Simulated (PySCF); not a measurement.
Geometries of 4 isomers of C3H4FNO, from PBE0-D3(BJ)/def2-SVP geometry optimisation, gas phase in PySCF. One conformer each, no zero-point energy, no frequencies.

Problem. Which isomer lies lowest at this level?
A.
```xyz
10
angstrom
O     -1.794    0.725   -1.663
C     -1.814    0.324   -0.526
N     -0.702    0.042    0.217
C      0.585    0.195   -0.275
C      1.680   -0.072    0.437
F      1.589   -0.520    1.696
H     -2.754    0.136    0.043
H     -0.815   -0.291    1.167
H      0.649    0.555   -1.302
H      2.701    0.042    0.073
```
B.
```xyz
10
angstrom
N      2.301    1.361   -0.228
C      1.512    0.565   -0.515
C      0.487   -0.435   -0.849
O     -0.811    0.009   -0.561
C     -1.092    0.147    0.778
F     -1.082   -1.067    1.403
H      0.723   -1.372   -0.316
H      0.528   -0.638   -1.928
H     -0.351    0.791    1.290
H     -2.101    0.578    0.842
```
C.
```xyz
10
angstrom
C     -1.757    0.208    0.370
C     -0.490    0.433    0.045
F     -0.090    1.596   -0.494
C      0.606   -0.575    0.241
N      1.824   -0.152   -0.170
O      0.383   -1.663    0.728
H     -2.004   -0.762    0.803
H     -2.527    0.963    0.212
H      2.609   -0.780   -0.069
H      1.956    0.766   -0.568
```
D.
```xyz
10
angstrom
C     -1.483   -0.490   -0.308
C     -0.658    0.553   -0.278
F     -1.057    1.780   -0.616
N      0.685    0.599    0.081
C      1.468   -0.455    0.466
O      1.110   -1.601    0.557
H     -1.121   -1.475   -0.024
H     -2.513   -0.328   -0.622
H      1.110    1.518    0.041
H      2.508   -0.122    0.693
```

Solution. C. That is `C=C(F)C(N)=O`, 5.9 kcal/mol below the next.

```csv
SMILES,atoms numbered as above,E (Eh),relative (kcal/mol),relative (kJ/mol),dipole (D)
C=C(F)C(N)=O,[CH2:1]=[C:2]([F:3])[C:4]([NH2:5])=[O:6],-345.91212,0.0,0.0,2.42
C=C(F)NC=O,[CH2:1]=[C:2]([F:3])[NH:4][CH:5]=[O:6],-345.90272,5.9,24.7,2.80
O=CN/C=C\F,[O:1]=[CH:2][NH:3]/[CH:4]=[CH:5]\[F:6],-345.89906,8.2,34.3,2.18
N#CCOCF,[N:1]#[C:2][CH2:3][O:4][CH2:5][F:6],-345.87013,26.4,110.3,2.01
```

As drawn, the lowest has a C=O bond, an N–H bond and a C(=O)–N unit, which the highest lacks; the highest has a C≡N group, which the lowest lacks.

Timing: 4 timed runs behind this (PBE0-D3(BJ)/def2-SVP geometry optimisation; inputs of 10 atoms) needed 23 to 39 s of wall time each, on one thread of Arm Neoverse V2 (where recorded). Some hosts were shared with other jobs.
